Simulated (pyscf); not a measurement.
# Routes from HO–AsH–OH (SMILES O[AsH]O)

Candidate steps break at most two bonds and form at most two. Each was searched with GFN2-xTB (tblite) first. Single points on ωB97X-D3(BJ)/def2-SVP structures (PySCF, gas phase). Energies: ωB97M-D3(BJ)/def2-TZVP, eV, from the reactant's lowest minimum found, singlet surface; ΔG‡ with ideal gas, 1 atm, RRHO with modes under 100 cm⁻¹ raised to 100, one conformer, R ln 2 for chiral ones without a mode under 150 cm⁻¹.

```json
[
 {"products": "H₂O + O=AsH", "type": "elimination", "ΔE‡": "1.82", "ΔE": "+1.91", "ΔG‡ 298 K": "–", "ΔG‡ 900 K": "–", "ν‡ (cm⁻¹)": "1191i"},
 {"products": "O=As–OH + H₂", "type": "elimination", "ΔE‡": "2.81", "ΔE": "+1.09", "ΔG‡ 298 K": "2.63", "ΔG‡ 900 K": "2.67", "ν‡ (cm⁻¹)": "2112i"}
]
```

A dash marks a saddle under its separated products, where this table gives no free-energy barrier. Row 1: On the product side the descent ends in a bound adduct, 0.47 eV under the separated species and 0.33 eV under the saddle at ωB97X-D3(BJ)/def2-TZVP. Row 2: On the reactant side the descent ends in a point that may be a rotor saddle (no frequency run), 0.07 eV over the lowest minimum found and 2.80 eV under the saddle at ωB97X-D3(BJ)/def2-TZVP. 

Plain bond fissions and candidates not yet searched are not listed, and one of them may be faster. Each barrier is that of the saddle found; lower ones may exist. Elements up to Kr have no core potential and no relativistic terms here.
